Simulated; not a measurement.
in.yaml

```yaml
crystal:
  periodic: [false, false, false]
  atoms:
    - {symbol: Hf, position_ang: [0.000000, -0.257744, 1.711606]}
    - {symbol: O, position_ang: [0.000000, -0.360612, -0.927017]}
    - {symbol: H, position_ang: [0.000000, 0.618356, -0.784589]}
basis:
  gaussian: {orbitals: def2-SVP}
magnetization: {spin_polarized: true, initial_magnetization: 3}
hamiltonian: {xc: {name: PBE}}
output: {orbitals: {seedname: orbitals}}
```

```sh
$ dft run in.yaml --threads 1 --pin off --events-out ev --progress --plain --max-ram 2393MiB
```

Roughly how long does this take on 1 thread of Intel Xeon, shared host, and how much host memory?

23 s wall and 0.14 GiB.

```
515 factors; their error is unknown
mean field evaluation 1: about -3352.5222 eV, gradient 4.5e1 eV
mean field evaluation 2: about -3056.5068 eV, gradient 1.3e2 eV
mean field evaluation 4: about -3355.4187 eV, gradient 3.3e1 eV
mean field evaluation 8: about -3361.8667 eV, gradient 1.1e0 eV
mean field evaluation 16: about -3361.9530 eV, gradient 1.7e-1 eV
mean field evaluation 32: about -3361.3016 eV, gradient 3.6e0 eV
mean field evaluation 64: about -3361.8903 eV, gradient 2.8e-2 eV
mean field evaluation 96: about -3361.6659 eV, gradient 3.1e-1 eV
mean field evaluation 128: about -3355.9607 eV, gradient 2.4e1 eV
mean field evaluation 160: about -3359.2010 eV, gradient 3.4e0 eV
mean field evaluation 192: about -3361.5963 eV, gradient 1.2e0 eV
mean field -3361.89659777 eV, -123.5474211928 hartree, gradient 4.9e-6 eV, S^2 3.757409; 11 other end points of the search recorded, 0 dependent functions left out
reference -3361.89663913 eV, -123.5474227126 hartree; 12, 9 occupied and 39, 42 virtual orbitals, 515 factors
Total energy: -3361.89663913 eV, -123.5474227126 hartree
```
